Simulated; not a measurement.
# Rock-salt YN

These are r²SCAN (PAW) values and carry that method's errors.

Settings: plane-wave cutoff 500 eV, 14×14×1 k mesh (along the axes of the cell as run), Fermi–Dirac smearing 0.05 eV, scalar-relativistic PAW data made under PBE.

Cell: relaxed at this level.

surface energy of the (100) face: 1.13 J/m²
work function of the (100) face: 3.01 eV

The slab of 12 atoms is relaxed and unreconstructed.

Static lattice: no zero-point or thermal effects.

It cost very roughly 8 core-minutes of CPU time.
